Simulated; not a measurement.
Job for the program: R-CCSD(T)/aug-cc-pVTZ on C2H3N (SMILES CC#N).

Input:
```yaml
crystal:
  periodic: [false, false, false]
  atoms:
    - {symbol: C, position_ang: [-0.39806443, 1.24111940, 3.27659942]}
    - {symbol: C, position_ang: [0.27754050, -0.03735836, 3.41933023]}
    - {symbol: N, position_ang: [0.81084847, -1.05339286, 3.49616950]}
    - {symbol: H, position_ang: [-1.34320154, 1.23083703, 3.82001275]}
    - {symbol: H, position_ang: [0.22638188, 2.04357983, 3.67006069]}
    - {symbol: H, position_ang: [-0.58578520, 1.40747096, 2.21390878]}
basis:
  gaussian:
    orbitals: aug-cc-pVTZ
magnetization: {spin_polarized: false}
correlation: {method: ccsd_t, electrons: outside_noble_gas}
scf: {lower_state_search: off}
```

Program output:

```
WARN dft: RAYON_NUM_THREADS=2 ignored (pool sized by the plan → 2); use --threads N
Functional definition: HF
these checks for a lower state are left out or cut short: stability, starts, cluster_reference, orbital_swaps, neighbouring_geometries, increment
integrals: 0.92 GiB planned
1187 factors; integrals over basis functions are off by at most 1.1e-3 eV
mean field: 0.53 GiB planned
mean field evaluation 1: about -3588.5001 eV, gradient 3.2e1 eV
mean field evaluation 2: about -3588.5041 eV, gradient 3.2e1 eV
mean field evaluation 4: about -3591.1466 eV, gradient 4.9e0 eV
mean field evaluation 8: about -3591.2252 eV, gradient 2.9e-1 eV
mean field -3591.22558388 eV, -131.9751059875 hartree, gradient 2.4e-6 eV, S^2 0.000000; 0 other end points of the search recorded, 0 dependent functions left out
3 core orbitals not correlated
reference -3591.22558388 eV, -131.9751059875 hartree; 8, 8 occupied and 196, 196 virtual orbitals, 1187 factors
second order -14.20814047 eV of doubles, -0.00000000 eV of singles
coupled cluster: 2.77 GiB planned
cycle   1  -14.06172491 eV  change    1.5e-1 eV  update   9.1e-2
cycle   2  -14.48296431 eV  change   -4.2e-1 eV  update   2.8e-2
cycle   3  -14.57264657 eV  change   -9.0e-2 eV  update   1.2e-2
cycle   4  -14.57020667 eV  change    2.4e-3 eV  update   3.1e-3
cycle   5  -14.57279997 eV  change   -2.6e-3 eV  update   1.3e-3
cycle   6  -14.57316105 eV  change   -3.6e-4 eV  update   2.8e-4
cycle   7  -14.57317683 eV  change   -1.6e-5 eV  update   8.3e-5
cycle   8  -14.57322063 eV  change   -4.4e-5 eV  update   2.4e-5
cycle   9  -14.57323379 eV  change   -1.3e-5 eV  update   8.3e-6
perturbative correction -0.69973404 eV, -0.0257147516 hartree
Total energy: -3606.49855171 eV, -132.5363772028 hartree
Checks for a lower state left out: stability, starts, cluster_reference, orbital_swaps, neighbouring_geometries, increment
```

The run converged.

Cost: very roughly 50 core-seconds.
